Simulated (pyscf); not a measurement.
HO–Bi(OH)–OH + hydrogen fluoride (HF) -> HO–Bi(OH)–F + water (H₂O) (four-centre exchange; singlet surface; Bi–O, F–H broken, Bi–F, H–O formed). Optimised with ωB97X-D3(BJ)/def2-SVP in PySCF. Energies in kJ/mol from the separated reactants.

```
level                   barrier  reaction energy
----------------------  -------  ---------------
ωB97X-D3(BJ)/def2-TZVP    -40.0            -41.2
PBE/def2-TZVP             -49.0            -44.0
r²SCAN/def2-TZVP          -50.5            -44.6
PBE0-D3(BJ)/def2-TZVP     -42.1            -40.4
M06-2X/def2-TZVP          -43.2            -39.8
ωB97M-D3(BJ)/def2-TZVP    -36.3            -43.2
```

On the reactant side the descent ends in a bound adduct, 58.4 kJ/mol under the separated species and 18.4 kJ/mol under the saddle at ωB97X-D3(BJ)/def2-TZVP. On the product side the descent ends in a bound adduct, 56.3 kJ/mol under the separated species and 57.4 kJ/mol under the saddle at ωB97X-D3(BJ)/def2-TZVP. At ωB97X-D3(BJ)/def2-TZVP, PBE, r²SCAN, PBE0-D3(BJ), M06-2X, ωB97M-D3(BJ) the saddle lies under the separated reactants, which points to a path from their complex (located at ωB97X-D3(BJ) alone). At PBE, r²SCAN, PBE0-D3(BJ), M06-2X the saddle lies under the separated products, which points to a path from their complex (located at ωB97X-D3(BJ) alone). One saddle was located; it need not be the lowest between these sides. Elements past Kr carry the def2 core potentials, without spin-orbit coupling.
